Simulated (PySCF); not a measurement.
An excited-state job on `C1C[C@H]2C[C@@H]12`.

Computed with TDDFT CAM-B3LYP/def2-SVPD, vertical, gas phase, core orbitals frozen in the response (PySCF 2.14.0, density-fitted response routines). Geometry: GFN2-xTB. The input is one job of a driver script: a line of settings, then coordinates in Å.

Input:
```
{"job": {"kind": "uv", "xc": "CAM-B3LYP", "basis": "def2-SVPD", "nstates": 8, "ntriplets": 3}, "charge": 0, "multiplicity": 1}
C     -0.933486    -0.581537    -0.567523
C     -0.986281     0.659116     0.349327
C      0.514613     0.838795     0.161719
C      1.218810    -0.402019     0.613039
C      0.566157    -0.372794    -0.733089
H     -1.221736    -1.527255    -0.108290
H     -1.492108    -0.451817    -1.491645
H     -1.574388     1.473041    -0.068700
H     -1.306368     0.480513     1.376014
H      1.011782     1.790866     0.071941
H      0.789470    -1.002793     1.401991
H      2.298138    -0.365425     0.625625
H      1.111009    -0.538203    -1.648138
```

Problem. Estimate the output.

Solution. 
```
coarse grid: 10392 points
cycle   1  E = -194.9679724927  dE =  9.581e-01  |g| = 2.467e-01  |ddm| = 5.464e+00
cycle   2  E = -194.9768945887  dE = -8.922e-03  |g| = 1.993e-01  |ddm| = 6.994e-01
cycle   3  E = -194.9868821913  dE = -9.988e-03  |g| = 3.221e-02  |ddm| = 3.236e-01
cycle   4  E = -194.9871351346  dE = -2.529e-04  |g| = 7.610e-03  |ddm| = 7.309e-02
cycle   5  E = -194.9871471875  dE = -1.205e-05  |g| = 2.761e-03  |ddm| = 2.030e-02
cycle   6  E = -194.9871489912  dE = -1.804e-06  |g| = 2.840e-04  |ddm| = 5.348e-03
final grid: 99016 points
cycle   7  E = -195.0298934676  dE = -3.544e-05  |g| = 3.579e-03  |ddm| = 9.978e-02
cycle   8  E = -195.0298937700  dE = -3.025e-07  |g| = 3.569e-03  |ddm| = 1.362e-02
cycle   9  E = -195.0298969343  dE = -3.164e-06  |g| = 1.537e-04  |ddm| = 5.026e-03
cycle  10  E = -195.0298969397  dE = -5.433e-09  |g| = 1.035e-04  |ddm| = 8.238e-04
cycle  11  E = -195.0298969423  dE = -2.509e-09  |g| = 1.898e-05  |ddm| = 2.114e-04
cycle  12  E = -195.0298969424  dE = -1.021e-10  |g| = 3.409e-06  |ddm| = 6.291e-05
converged SCF energy = -195.0298969424

Static polarisability (au): isotropic 53.473, principal 49.766 53.374 57.279

Singlet excitations
state   eV       nm        f      main configurations
  1   7.4576    166.3   0.00382   H->L 0.89, H->L+2 0.09
  2   7.8221    158.5   0.00366   H->L+1 0.85, H-1->L 0.11
  3   7.9989    155.0   0.00018   H-1->L 0.81, H->L+1 0.10
  4   8.0845    153.4   0.06952   H->L+2 0.72, H->L+3 0.13
  5   8.1682    151.8   0.01294   H->L+3 0.82, H->L+2 0.12
  6   8.3954    147.7   0.00936   H-1->L+1 0.90
  7   8.4879    146.1   0.00344   H-1->L+2 0.56, H-1->L+3 0.39
  8   8.6125    144.0   0.00013   H-1->L+3 0.53, H-1->L+2 0.34

Triplet excitations (Tamm-Dancoff, eV): 7.3325 7.5345 7.8474
```

The SCF starts on a coarse grid where the log names one; the energy can jump when the final grid takes over, and dE then counts from the start density on the new grid. H and L stand for HOMO and LUMO; the number after each pair is its weight.

Problem. Give the mean polarisability as a volume in Å³, and the ratio of the largest to the smallest principal value.

Solution. 53.473 au × 0.148185 = 7.92 Å³; 57.279/49.766 = 1.15.

Main results: HOMO -8.85 eV, LUMO 1.63 eV; lowest singlet 7.46 eV; lowest triplet 7.33 eV (Tamm–Dancoff); mean polarisability 53.5 au.

Time: 13 s of wall time. Hardware: an x86-64 server with one thread, no GPU, on a shared host.
Labels such as C1 count atoms from 1, the log's own numbers from 0.
